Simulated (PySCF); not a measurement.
Excitations are Tamm–Dancoff values on a coarser integration grid. The basis has no diffuse functions, so Rydberg states are missing or too high.

# C4H6, SMILES `C(C#C)C` (charge 0, multiplicity 1)

Computed with CAM-B3LYP-D3(BJ)/def2-TZVP (PySCF 2.14.0).

HOMO: -9.07 eV
dipole moment: 0.81 D
HOMO–LUMO gap: 10.91 eV
LUMO: 1.84 eV
S1 excitation (TDA): 6.72 eV
S1 oscillator strength: 0.000
T1 excitation (TDA): 5.56 eV
S1–T1 gap (TDA): 1.16 eV
vertical ionisation energy (Delta-SCF): 10.19 eV
total energy: -155.9356 Ha
cost: roughly 3 core-minutes

Bond lengths (Å): C1–C2 1.195, C1–H5 1.062, C2–C3 1.457, C3–C4 1.528, C3–H6 1.092, C3–H7 1.092, C4–H8 1.089, C4–H9 1.089, C4–H10 1.090. Bond angles (°): C2–C1–H5 179.7, C1–C2–C3 178.8, C2–C3–C4 112.8, C2–C3–H6 108.8, C2–C3–H7 108.8, C4–C3–H6 109.9, C4–C3–H7 109.9, H6–C3–H7 106.3, C3–C4–H8 110.8, C3–C4–H9 110.8, C3–C4–H10 110.4, H8–C4–H9 108.0, H8–C4–H10 108.4, H9–C4–H10 108.4.
